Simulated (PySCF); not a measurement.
The group X on formyl-X is varied. All species are isolated molecules in the gas phase. One relaxed conformer stands for each flexible species; it need not be the lowest. Strings in code marks are SMILES.

The S1–T1 gap (TDA) from two functionals at the same geometries (B3LYP-D3(BJ)/def2-TZVP), both in PySCF: PBE-D3(BJ)/def2-TZVP and M06-2X/def2-TZVP. Excitations are Tamm–Dancoff values on a coarser integration grid. The basis has no diffuse functions, so Rydberg states are missing or too high.

```tsv
species	PBE-D3(BJ)/def2-TZVP (eV)	M06-2X/def2-TZVP (eV)
X = methyl (`CC=O`)	0.66	0.50
X = dimethylamino	0.70	0.53
X = cyano	0.66	0.54
X = formyl (`C(C=O)=O` (O–C–C–O torsion 180°))	0.59	0.50
X = acetyl (`CC(=O)C=O` (O–C–C–O torsion 180°))	0.57	0.48
X = mercapto	0.58	0.44
X = methylsulfinyl	0.51	0.46
X = carbamoyl (`O=C(C=O)N` (O–C–C–O torsion 180°))	0.52	0.48
X = siloxy	0.58	0.46
X = thioformyl (`O=CC=S` (O–C–C–S torsion 180°))	0.54	0.45
```

Over these rows, drawn at random from the members with no instability flagged (it was tested for open shells, ions and some series alone), PBE minus M06-2X: mean +0.11 eV, from +0.04 eV to +0.17 eV.
